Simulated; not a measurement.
in.yaml

```yaml
crystal:
  periodic: [false, false, false]
  atoms:
    - {symbol: N, position_ang: [0.000000, 0.000000, 0.000000]}
    - {symbol: O, position_ang: [0.000000, 0.000000, 1.974000]}
basis:
  gaussian: {orbitals: 6-31G}
total_charge: 1
magnetization: {spin_polarized: true, initial_magnetization: 0}
hamiltonian: {xc: hf}
output: {forces: true, orbitals: {seedname: orbitals}}
```

```sh
$ dft run in.yaml --threads 1 --pin off --events-out ev --progress --plain --max-ram 2393MiB
```

Roughly how long does this take on 1 thread of Arm Neoverse V2, shared host, and how much host memory?

0.24 s wall and 0.16 GiB.

```
207 factors; integrals over basis functions are off by at most 1.7e-4 eV
mean field evaluation 1: about -3451.3121 eV, gradient 7.5e1 eV
mean field evaluation 2: about -3451.3205 eV, gradient 7.5e1 eV
mean field evaluation 4: about -3489.7423 eV, gradient 1.0e1 eV
mean field evaluation 8: about -3492.1623 eV, gradient 5.9e0 eV
mean field evaluation 16: about -3494.1230 eV, gradient 3.4e-3 eV
mean field evaluation 32: about -3499.6005 eV, gradient 1.9e0 eV
mean field evaluation 64: about -3500.8903 eV, gradient 2.1e1 eV
mean field evaluation 96: about -3499.6552 eV, gradient 2.3e0 eV
mean field evaluation 128: about -3499.9085 eV, gradient 1.0e1 eV
mean field -3503.21940982 eV, -128.7409387436 hartree, gradient 2.7e-6 eV, S^2 2.674536; 5 other end points of the search recorded, 0 dependent functions left out
the calculation of the forces begins
reference -3503.21940982 eV, -128.7409387436 hartree; 7, 7 occupied and 11, 11 virtual orbitals, 207 factors
Total energy: -3503.21940982 eV, -128.7409387436 hartree
Atom 0 at     0.000000     0.000000     0.000000 Å, force     0.000000    -0.000000    -0.087191 eV/Å
Atom 1 at     0.000000     0.000000     1.974000 Å, force    -0.000000     0.000000     0.087191 eV/Å
Dipole moment:     0.000000    -0.000000     0.340820 e Å
```

Forces (eV/Å):
```
N    0.000  0.000 -0.087
O    0.000  0.000  0.087
```
